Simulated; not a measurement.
Input file for the program: R-PBE/def2-TZVPPD on CH3F (SMILES CF). Files ending in .json are basis or fitting sets from the Basis Set Exchange.

Input:
```yaml
crystal:
  periodic: [false, false, false]
  atoms:
    - {symbol: C, position_ang: [-0.22192692, 0.59235488, 3.13726726]}
    - {symbol: F, position_ang: [0.23630447, -0.58220240, 2.52229317]}
    - {symbol: H, position_ang: [-0.52768085, 1.28668896, 2.35637456]}
    - {symbol: H, position_ang: [-1.06378971, 0.33262320, 3.77808689]}
    - {symbol: H, position_ang: [0.59466944, 1.00731806, 3.72679793]}
basis:
  gaussian:
    orbitals: def2-TZVPPD.json
hamiltonian:
  xc: {name: PBE}
scf: {lower_state_search: off}
```

### Question
Give the final energy of this run.

### Answer
-139.6496 hartree.
